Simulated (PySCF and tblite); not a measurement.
Results of a calculation; reference values are marked as such.
System: C₄H₆O, numbered as in [CH2:1]=[CH:2][C:3]([CH3:4])=[O:5].

For the rotation about the C2–C3 bond (torsion C1–C2–C3–C4 from 180° to 359°, rising): electronic barrier 6.10 kcal/mol, zero-point change -0.39 kcal/mol, thermal and entropy terms at 400 K a further 0.55 kcal/mol (symmetry numbers apart). The minimum is Cs, the saddle C1. Geometries: GFN2-xTB; energies: PBE0/pcSseg-1 + D3(BJ); zero-point and thermal terms from GFN2-xTB harmonic modes (soft modes blended into free rotors). Rate constants are transition-state-theory values, counting equivalent paths, without tunnelling. Run with tblite and PySCF.

(1) How many equivalent paths lead out of the minimum?

(2) Work out the rate at 400 K.

## Answers

(1) 2: the symmetry number of the minimum is 1, that of the saddle displaced along its mode 1, and the displaced saddle is chiral while the minimum is not, which doubles the count.

(2) ΔG‡ = 6.26 kcal/mol; k_B T/h = 8.3×10¹² s⁻¹; exp(−ΔG‡/RT) = 0.00038; times 2 gives k = 6.4×10⁹ s⁻¹. Wigner's tunnelling factor for the 102i cm⁻¹ mode would be 1.01.

Time and hardware: the run behind this (11 atoms in its input) took 54 s of wall time on one thread of Intel Xeon Platinum 8488C, with a peak memory of 0.54 GiB. The host was shared, so the time is rough.
